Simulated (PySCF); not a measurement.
Gas-phase reaction: 2 Al + 3 H2 + 3 O2 = 2 Al(OH)3

Computed with PySCF and rigid-rotor harmonic-oscillator thermochemistry at 1 bar. † marks an energy on the PBE0/def2-TZVP geometry and frequencies; other levels use their own. MP2 freezes the core. 6-31G* has spherical d functions here. Open shells (unrestricted): Al (multiplicity 2), O2 (multiplicity 3); the rest are closed-shell singlets. Spin-orbit splitting is ignored; it lowers the true energy and changes the entropy of Al. B3LYP is the form with VWN-RPA correlation. Al(OH)3: computed as isolated molecules; such fragments, hydroxides, amides, oligomers or adducts are transient or little studied in the gas. MP2 isn't extrapolated to the basis-set limit.

```csv
level,"ΔH°(298 K), kJ"
B3LYP/6-31G*,-2249
BLYP/def2-TZVP†,-2343
HF/6-31G*,?
MP2/def2-SVP†,-2498
MP2/def2-TZVPP†,?
PBE/def2-SVP,?
PBE0/def2-TZVP,-2460
LDA/def2-TZVP†,?
```

Task: Complete the blanks.

Result: 
- HF/6-31G*, ΔH°(298 K), kJ: -2126
- MP2/def2-TZVPP†, ΔH°(298 K), kJ: -2701
- PBE/def2-SVP, ΔH°(298 K), kJ: -2301
- LDA/def2-TZVP†, ΔH°(298 K), kJ: -2676
